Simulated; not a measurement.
`FCC1=CS1` + H₂ → `CC1=CS1` + H–F at 700 K and 1 bar (hydrogenolysis of a C–F bond).

Program: an electronic-structure code. Geometries: PBE0-D4/def2-TZVP. ΔE: electronic, gas phase. CCSD(T)/CBS is the MP2 limit (def2-TZVPP, def2-QZVPP) plus CCSD(T) − MP2 in def2-TZVPP, frozen cores. This one scheme is used for every species. One conformer a species, not always the lowest.

```
   species  CCSD(T)/CBS energy (Eh)  H − E (kJ/mol)  S (J/(mol·K))
`FCC1=CS1`               -613.41778           194.7          406.7
        H₂                 -1.17544            46.8          155.3
 `CC1=CS1`               -514.24663           208.1          378.2
       H–F               -100.39570            45.2          198.5
```

H − E and S are ideal-gas, rigid-rotor, harmonic terms from PBE0-D4/def2-TZVP, for one conformer and one mirror image of each species. For small species the MP2-based limit differs from directly extrapolated CCSD(T) by up to some mEh (0.8 for H₂); such offsets cancel only in part. 1 Eh = 2625.50 kJ/mol, R = 8.31446 J/(mol·K).

**Question.** By hand: ΔE, ΔH, ΔS and ΔG.

**Answer.** ΔE = (-514.24663) + (-100.39570) − (-613.41778) − (-1.17544) = -0.04911 Eh = -128.9 kJ/mol. Δ(H − E) = 208.1 + 45.2 − 194.7 − 46.8 = 11.8, so ΔH = -117.1 kJ/mol. ΔS = 378.2 + 198.5 − 406.7 − 155.3 = 14.7 J/(mol·K). ΔG = -117.1 − 700 × (14.7)/1000 = -127.4 kJ/mol.

**Question.** By hand: the equilibrium constant, and the temperature at which ΔG would vanish if ΔH and ΔS stayed fixed.

**Answer.** log₁₀ K = −ΔG/(RT ln 10) = 9.5. ΔH and −TΔS have one sign here, so there is no such temperature.

The number of gas molecules stays the same, so ΔS is small and ΔH decides. A doubt of 5 kJ/mol in ΔE shifts log₁₀ K by 0.4 here. Other conformers and mirror images would add mixing entropy, several J/(mol·K) or more a flexible species. These are equilibria of isolated gas molecules and say nothing of rates. Largest T1 diagnostic: 0.012 (customary marks: 0.02 for closed shells, 0.045 for open ones).

Wall times of runs on species here (2 to 8 atoms): CCSD(T)/def2-QZVPP single point (2 runs), 0.15 to 0.75 s each; PBE0-D4/def2-TZVPP single point (4 runs), 0.05 to 3.1 s each; PBE0-D4/def2-TZVP relaxation (4 runs), 0.15 to 41 s each; MP2/def2-QZVPP single point (2 runs), 17 to 25 s each; CCSD(T)/def2-TZVPP single point (4 runs), 0.1 s to 1.8 min each; PBE0-D4/def2-TZVP vibrational analysis (4 runs), 0.15 s to 2.3 min each. They ran on 2 threads of Arm Neoverse V2 (where recorded). Some hosts were shared with other jobs. The program was a development build.
